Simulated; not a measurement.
Born–Oppenheimer molecular dynamics of FH + HO (4 atoms, charge -1, multiplicity 1). It starts from a relaxed structure.

The calculation used RKS LDA/def2-SVP.

```
ensemble        : NVT, Langevin thermostat
time step       : 0.5 fs
steps asked     : 250
set temperature : 300 K
friction        : 0.02 /fs
seed            : 903453
```

Frames 2.5 fs apart, positions in Å, forces in eV/Å.

Velocities at 55.0 fs (Å/ps):

```
O -2.83 2.19 0.08
H 28.21 -0.03 19.65
F 3.43 0.76 -3.34
H -30.85 -18.59 16.22
```

```xyz
4
Properties=species:S:1:pos:R:3:forces:R:3 time_fs=55.0 energy_less_start_eV=0.022 T=342
O 0.558 0.623 -6.615 0.37 -0.39 0.21
H 1.184 -0.048 -6.220 -0.37 0.39 -0.23
F -0.604 -0.447 6.569 0.16 0.05 0.27
H -0.062 -0.273 7.371 -0.17 -0.05 -0.25
4
Properties=species:S:1:pos:R:3:forces:R:3 time_fs=57.5 energy_less_start_eV=0.039 T=248
O 0.552 0.628 -6.612 0.83 -0.82 0.51
H 1.212 -0.025 -6.192 -0.83 0.82 -0.52
F -0.596 -0.444 6.560 0.07 0.02 0.16
H -0.134 -0.317 7.414 -0.07 -0.02 -0.14
4
Properties=species:S:1:pos:R:3:forces:R:3 time_fs=60.0 energy_less_start_eV=0.023 T=230
O 0.550 0.634 -6.609 -0.43 0.39 -0.30
H 1.196 0.045 -6.187 0.43 -0.39 0.29
F -0.588 -0.442 6.552 0.10 0.02 0.25
H -0.200 -0.359 7.450 -0.10 -0.02 -0.23
4
Properties=species:S:1:pos:R:3:forces:R:3 time_fs=62.5 energy_less_start_eV=0.031 T=243
O 0.547 0.637 -6.603 -0.76 0.64 -0.53
H 1.204 0.088 -6.164 0.76 -0.64 0.51
F -0.583 -0.444 6.545 0.06 0.00 0.20
H -0.273 -0.410 7.475 -0.06 -0.01 -0.19
4
Properties=species:S:1:pos:R:3:forces:R:3 time_fs=65.0 energy_less_start_eV=0.051 T=264
O 0.540 0.646 -6.599 1.05 -0.85 0.71
H 1.242 0.080 -6.111 -1.05 0.85 -0.73
F -0.578 -0.446 6.537 -0.02 0.00 -0.04
H -0.349 -0.469 7.482 0.01 0.00 0.05
4
Properties=species:S:1:pos:R:3:forces:R:3 time_fs=67.5 energy_less_start_eV=0.040 T=266
O 0.539 0.655 -6.594 0.79 -0.63 0.56
H 1.226 0.107 -6.085 -0.79 0.63 -0.58
F -0.570 -0.443 6.525 0.08 -0.04 0.51
H -0.416 -0.516 7.500 -0.08 0.04 -0.50
4
Properties=species:S:1:pos:R:3:forces:R:3 time_fs=70.0 energy_less_start_eV=0.057 T=236
O 0.543 0.660 -6.585 -1.33 1.04 -1.05
H 1.183 0.165 -6.095 1.33 -1.03 1.03
F -0.558 -0.436 6.516 0.02 -0.03 0.29
H -0.474 -0.550 7.488 -0.02 0.03 -0.28
4
Properties=species:S:1:pos:R:3:forces:R:3 time_fs=72.5 energy_less_start_eV=0.027 T=345
O 0.542 0.672 -6.579 -0.55 0.43 -0.45
H 1.195 0.167 -6.074 0.55 -0.43 0.43
F -0.544 -0.427 6.508 0.00 0.04 -0.27
H -0.536 -0.575 7.464 0.00 -0.04 0.29
4
Properties=species:S:1:pos:R:3:forces:R:3 time_fs=75.0 energy_less_start_eV=0.061 T=305
O 0.536 0.684 -6.572 1.14 -0.88 0.88
H 1.229 0.149 -6.026 -1.14 0.88 -0.89
F -0.528 -0.420 6.503 0.02 0.05 -0.26
H -0.606 -0.605 7.448 -0.02 -0.06 0.28
4
Properties=species:S:1:pos:R:3:forces:R:3 time_fs=77.5 energy_less_start_eV=0.022 T=376
O 0.534 0.694 -6.561 0.20 -0.15 0.14
H 1.201 0.183 -6.032 -0.20 0.15 -0.16
F -0.511 -0.414 6.494 -0.06 -0.08 0.35
H -0.683 -0.632 7.438 0.06 0.08 -0.33
4
Properties=species:S:1:pos:R:3:forces:R:3 time_fs=80.0 energy_less_start_eV=0.063 T=329
O 0.532 0.704 -6.552 -1.40 1.07 -1.10
H 1.172 0.216 -6.059 1.40 -1.07 1.09
F -0.494 -0.407 6.483 -0.12 -0.10 0.43
H -0.755 -0.642 7.406 0.11 0.10 -0.41
4
Properties=species:S:1:pos:R:3:forces:R:3 time_fs=82.5 energy_less_start_eV=0.023 T=357
O 0.525 0.720 -6.552 0.34 -0.26 0.23
H 1.209 0.197 -6.048 -0.34 0.26 -0.24
F -0.478 -0.399 6.470 0.03 0.02 -0.06
H -0.823 -0.644 7.345 -0.03 -0.02 0.07
```

Of the whole run (125 fs, mean temperature of the second half 230 K): The mean temperature of the second half is 23 % below the set value. A run of 0.12 ps of so small a system gives no equilibrium averages. Limits of this set-up: an anion without diffuse functions, the dipole of an ion depends on the origin.

Time of the run: 57 s on 1 thread of Intel(R) Xeon(R) Platinum 8259CL CPU @ 2.50GHz (Skylake/Cascade Lake), on a shared host, peak memory 0.092 GiB.
